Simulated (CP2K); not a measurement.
# GFN2-xTB run of C4H8S (SMILES C/C=C/SC)

What is the energy change on altering one bond length of C4H8S at GFN2-xTB? 

Program for the calculation: CP2K 2026.2.

3 further runs of the same task are left out: 1 that didn't finish, 2 set aside as unsound or not needed.

### 1 The molecule

C4H8S: 13 atoms, total charge 0, spin state singlet. SMILES: `C/C=C/SC`. Geometry: relaxed at GFN2-xTB. This is one conformer, not always the lowest.

Bond lengths: C1–C2 1.492 Å, C2–C3 1.325 Å, C3–S4 1.760 Å, S4–C5 1.819 Å, C1–H6 1.087 Å, C1–H7 1.090 Å, C1–H8 1.090 Å, C2–H9 1.081 Å, C3–H10 1.079 Å, C5–H11 1.085 Å, C5–H12 1.087 Å, C5–H13 1.087 Å. Some angles: C1–C2–C3 123.8°, C2–C3–S4 123.7°, C3–S4–C5 99.5°, C1–C2–H9 116.4°, C3–C2–H9 119.7°, C2–C1–H6 111.1°, C2–C1–H7 110.1°, C2–C1–H8 110.2°, C2–C3–H10 122.5°, S4–C3–H10 113.9°.

### 2 Energy and forces at GFN2-xTB

Input file molecule.xyz:

```xyz
13

C     -1.806970     1.171010     1.182810
C     -1.078810     0.850430    -0.079150
C     -0.068020    -0.002910    -0.151080
S      0.776500    -0.391070    -1.646000
C      2.124210    -1.410430    -0.972480
H     -1.414830     0.595740     2.018060
H     -1.712220     2.232470     1.411330
H     -2.868360     0.951240     1.070750
H     -1.416580     1.357860    -0.972040
H      0.304540    -0.533560     0.711770
H      2.722360    -1.735650    -1.817490
H      1.708060    -2.273120    -0.459080
H      2.730130    -0.812010    -0.297410
```

Input file gas.inp:

```
&FORCE_EVAL
 METHOD QS
 &DFT
  &QS
   METHOD XTB
   EPS_DEFAULT 1.0E-10
   &XTB
    GFN_TYPE TBLITE
    &TBLITE
     METHOD GFN2
    &END TBLITE
    CHECK_ATOMIC_CHARGES F
   &END XTB
  &END QS
  &POISSON
   PERIODIC NONE
   POISSON_SOLVER ANALYTIC
  &END POISSON
  ! SCF settings
  &SCF
   SCF_GUESS ATOMIC
   EPS_SCF 1.0E-07
   MAX_SCF 150
   ADDED_MOS 4
   &DIAGONALIZATION
    ALGORITHM STANDARD
   &END DIAGONALIZATION
   &MIXING
    METHOD DIRECT_P_MIXING
    ALPHA 0.4
   &END MIXING
  &END SCF
  ! extra output
  &PRINT
   &MOMENTS
    PERIODIC F
    REFERENCE COM
    MAX_MOMENT 1
   &END MOMENTS
   &MO ON
    ENERGIES T
    OCCUPATION_NUMBERS T
    NDIGITS 6
    &EACH
     QS_SCF 0
    &END EACH
    ADD_LAST NUMERIC
   &END MO
   &HIRSHFELD OFF
   &END HIRSHFELD
  &END PRINT
 &END DFT
 ! structure
 &SUBSYS
  ! box in angstrom
  &CELL
   ABC 15.6 14.5 13.8
   PERIODIC NONE
  &END CELL
  &TOPOLOGY
   COORD_FILE_NAME molecule.xyz
   COORD_FILE_FORMAT XYZ
   &CENTER_COORDINATES
   &END CENTER_COORDINATES
  &END TOPOLOGY
 &END SUBSYS
 &PRINT
  &FORCES ON
  &END FORCES
 &END PRINT
&END FORCE_EVAL

&GLOBAL
 PROJECT gas
 RUN_TYPE ENERGY_FORCE
 PRINT_LEVEL MEDIUM
&END GLOBAL
```

The run is started by

```bash
OMP_NUM_THREADS=1 cp2k.psmp gas.inp > gas.out
```

Standard output:

```text
CP2K| version string:                                       CP2K version 2026.2
[...]
 GLOBAL| Method name                                                        CP2K
[...]
 GLOBAL| Run type                                                   ENERGY_FORCE
[...]
                             - Atoms:                                         13
[...]
                             - Spherical basis functions:                     33
[...]
 Number of electrons:                                                         30
[...]
  *** SCF run converged in    14 steps ***
[...]
  Fermi energy:                                                -0.23909589876882
[...]
 TB_DIPOLE| Moment [Debye]          0.34080408      -0.36498760       1.20656870
 TB_DIPOLE| Derivative [a.u.]       0.00000000       0.00000000       0.00000000
[...]
 ENERGY| Total FORCE_EVAL ( QS ) energy [hartree]            -15.851138641502857
 FORCES| Atomic forces [hartree/bohr]
 FORCES|   Atom     x               y               z               |f|
 FORCES|      1  3.62398983E-06 -3.60378808E-05 -7.20945088E-05   8.06813507E-05
 FORCES|      2  1.97517102E-04 -8.50491861E-05 -2.06820318E-04   2.98363895E-04
 FORCES|      3 -2.87605280E-04  2.43255826E-04 -5.22577362E-05   3.80290764E-04
 FORCES|      4  6.78981556E-05 -2.10445558E-05  8.94337075E-05   1.14242816E-04
 FORCES|      5  1.49477455E-05 -4.44503629E-06  1.02582873E-04   1.03761454E-04
 FORCES|      6  6.86550545E-05 -1.17166665E-05  6.96345101E-05   9.84873686E-05
 FORCES|      7 -6.01772438E-05  7.57493707E-05 -6.54655602E-06   9.69645566E-05
 FORCES|      8 -2.69075417E-05 -4.47192816E-05  1.84439452E-05   5.53534918E-05
 FORCES|      9  1.07718444E-04 -1.34100072E-04  1.92877578E-04   2.58433458E-04
 FORCES|     10  1.14275809E-05  2.21852291E-05  2.78399266E-05   3.73876385E-05
 FORCES|     11 -4.70812318E-05  2.86853172E-05  9.49791070E-05   1.09820401E-04
 FORCES|     12  8.99966639E-05  1.73832459E-04 -1.23873920E-04   2.31650321E-04
 FORCES|     13 -1.40013438E-04 -2.06595523E-04 -1.34198608E-04   2.83363265E-04
[...]
```

It took 1.1 s on 1 thread of Intel Xeon Platinum 8375C at 2.90GHz (Ice Lake), shared host; peak memory 0.19 GiB.

### 3 The distorted shape, same level

Input file molecule.xyz:

```xyz
13

C     -1.767747     1.113470     1.266353
C     -1.039587     0.792890     0.004393
C     -0.028797    -0.060450    -0.067537
S      0.815723    -0.448610    -1.562457
C      2.163433    -1.467970    -0.888937
H     -1.414830     0.595740     2.018060
H     -1.672997     2.174930     1.494873
H     -2.829137     0.893700     1.154293
H     -1.377357     1.300320    -0.888497
H      0.343763    -0.591100     0.795313
H      2.761583    -1.793190    -1.733947
H      1.747283    -2.330660    -0.375537
H      2.769353    -0.869550    -0.213867
```

Input file calc.inp:

```
&GLOBAL
  PROJECT calc
  RUN_TYPE ENERGY_FORCE
  PRINT_LEVEL MEDIUM
&END GLOBAL

&FORCE_EVAL
  METHOD QS
  &DFT
    ! Quickstep
    &QS
      METHOD XTB
      EPS_DEFAULT 1.0E-10
      &XTB
        GFN_TYPE TBLITE
        &TBLITE
          METHOD GFN2
        &END TBLITE
        CHECK_ATOMIC_CHARGES F
      &END XTB
    &END QS
    &POISSON
      PERIODIC NONE
      POISSON_SOLVER ANALYTIC
    &END POISSON
    &SCF
      SCF_GUESS ATOMIC
      EPS_SCF 1.0E-07
      MAX_SCF 150
      ADDED_MOS 4
      &DIAGONALIZATION
        ALGORITHM STANDARD
      &END DIAGONALIZATION
      &MIXING
        METHOD DIRECT_P_MIXING
        ALPHA 0.4
      &END MIXING
    &END SCF
    &PRINT
      &MOMENTS
        PERIODIC F
        REFERENCE COM
        MAX_MOMENT 1
      &END MOMENTS
      &MO ON
        ENERGIES T
        OCCUPATION_NUMBERS T
        NDIGITS 6
        &EACH
          QS_SCF 0
        &END EACH
        ADD_LAST NUMERIC
      &END MO
      &HIRSHFELD OFF
      &END HIRSHFELD
    &END PRINT
  &END DFT
  ! structure
  &SUBSYS
    &CELL
      ABC 15.6 14.5 13.8
      PERIODIC NONE
    &END CELL
    &TOPOLOGY
      COORD_FILE_NAME molecule.xyz
      COORD_FILE_FORMAT XYZ
      &CENTER_COORDINATES
      &END CENTER_COORDINATES
    &END TOPOLOGY
  &END SUBSYS
  ! extra output
  &PRINT
    &FORCES ON
    &END FORCES
  &END PRINT
&END FORCE_EVAL
```

The run is started by

```bash
OMP_NUM_THREADS=1 cp2k.psmp -i calc.inp > calc.out 2>&1
```

Standard output:

```text
CP2K| version string:                                       CP2K version 2026.2
[...]
 GLOBAL| Method name                                                        CP2K
[...]
 GLOBAL| Run type                                                   ENERGY_FORCE
[...]
                             - Atoms:                                         13
[...]
                             - Spherical basis functions:                     33
[...]
 Number of electrons:                                                         30
[...]
  *** SCF run converged in    13 steps ***
[...]
  Fermi energy:                                                -0.23900309593306
[...]
 TB_DIPOLE| Moment [Debye]          0.35367627      -0.39754705       1.28364814
 TB_DIPOLE| Derivative [a.u.]       0.00000000       0.00000000       0.00000000
[...]
 ENERGY| Total FORCE_EVAL ( QS ) energy [hartree]            -15.842251868517739
 FORCES| Atomic forces [hartree/bohr]
 FORCES|   Atom     x               y               z               |f|
 FORCES|      1 -3.22054707E-02  4.66751359E-02 -6.66236742E-02   8.74898544E-02
 FORCES|      2 -2.53282651E-04  1.23611411E-03 -3.78299254E-03   3.98787697E-03
 FORCES|      3 -4.34251378E-04  2.64706532E-04  3.94209716E-04   6.43463369E-04
 FORCES|      4  3.06993769E-06  1.32970406E-05  1.09065599E-04   1.09916062E-04
 FORCES|      5  5.38420723E-06 -9.18693313E-07  1.24633895E-04   1.24753523E-04
 FORCES|      6  3.56311100E-02 -5.18156514E-02  7.44326071E-02   9.74404984E-02
 FORCES|      7 -1.21719035E-03  2.54816957E-03 -2.07443185E-03   3.50399601E-03
 FORCES|      8 -2.01908411E-03  1.49882434E-03 -2.29914187E-03   3.40723178E-03
 FORCES|      9  4.60647694E-04 -3.34185337E-04 -2.20391064E-04   6.10285473E-04
 FORCES|     10  1.07966163E-04 -6.86373546E-05  9.45269793E-05   1.59069571E-04
 FORCES|     11 -5.32883700E-05  3.35006311E-05  9.46528930E-05   1.13671073E-04
 FORCES|     12  1.00433288E-04  1.61738064E-04 -1.19174432E-04   2.24607640E-04
 FORCES|     13 -1.26043726E-04 -2.12093443E-04 -1.29890214E-04   2.78822734E-04
[...]
```

Run time: 1.2 s. Hardware: 1 thread of Intel Xeon Platinum 8375C at 2.90GHz (Ice Lake), shared host; peak memory 0.19 GiB.

### 4 What came out

Level: GFN2-xTB.

| quantity | value |
| --- | --- |
| first shape: total energy | -15.85114 Eh |
| first shape: dipole moment (from atomic charges alone) | 1.31 D |
| first shape: HOMO energy | -9.55 eV |
| first shape: LUMO energy | -5.61 eV |
| first shape: HOMO–LUMO gap | 3.94 eV |
| first shape: largest force on an atom | 0.020 eV/Å |
| distorted shape: total energy | -15.84225 Eh |
| distorted shape: dipole moment (from atomic charges alone) | 1.39 D |
| distorted shape: HOMO energy | -9.55 eV |
| distorted shape: LUMO energy | -5.61 eV |
| distorted shape: HOMO–LUMO gap | 3.94 eV |
| distorted shape: largest force on an atom | 5.011 eV/Å |
| energy change with the C1–H6 bond shortened from 1.087 to 0.979 Å | 0.242 eV |

In words: With the C1–H6 bond shortened from 1.087 to 0.979 Å the energy rises by 0.24 eV (5.6 kcal/mol). The dipole (first shape) comes from point charges on the atoms alone, without atomic dipoles, so it is partial. The dipole (distorted shape) comes from point charges on the atoms alone, without atomic dipoles, so it is partial.
